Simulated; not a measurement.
**Telling isomers of CH4OSi− apart by their spectra**

These gas-phase data were calculated for one isomer of CH4OSi− at r2SCAN-D4/def2-SVPD (harmonic, unscaled wavenumbers; equilibrium rotational constants with average atomic masses):

| Item | Value |
| --- | --- |
| rotational constants | 24.59, 6.872, 5.713 GHz |
| all wavenumbers above 1500 cm⁻¹ | 3157, 3049, 1958, 1892 |

Candidates:

(1) the doublet with the links of `[O-][CH][SiH3]`
(2) the doublet with the links of `C[SiH][O-]`
(3) the doublet with the links of `[CH2][SiH2][O-]`

Question: Assign the data to one candidate and say why.

Answer: Candidate (3). 2 modes lie between 2750 and 3290 cm⁻¹, one for each C–H bond, while (1) has 1, (2) has 3.

The same quantities for all candidates:

|  | rotational constants (GHz) | wavenumbers above 1500 cm⁻¹ | E above the lowest, r2SCAN-D4/def2-SVPD (kcal/mol) |
| --- | --- | --- | --- |
| (1) | 39.08, 5.239, 4.864 | 2751, 2093, 2013, 1924 | 34.5 |
| (2) | 25.8, 6.573, 5.572 | 3090, 3059, 2968, 1882 | 0.0 |
| (3) | 24.59, 6.872, 5.713 | 3157, 3049, 1958, 1892 | 14.6 |

Harmonic stretches to hydrogen usually lie a few per cent above observed fundamentals. Each candidate is one conformer. Open shells are spin-unrestricted. Programs: an electronic-structure code.

Run times: 6 timed runs behind this (inputs of 7 atoms) needed 22 to 65 s of wall time each (median 46 s), on 2 threads of Arm Neoverse V2. Launch command: `dft run input.yaml --threads 2 --pin off --max-ram 4350MiB --events-out events.jsonl --progress --plain --runs-dir runs`. The hosts were shared, so the times are rough. The program was a development build.
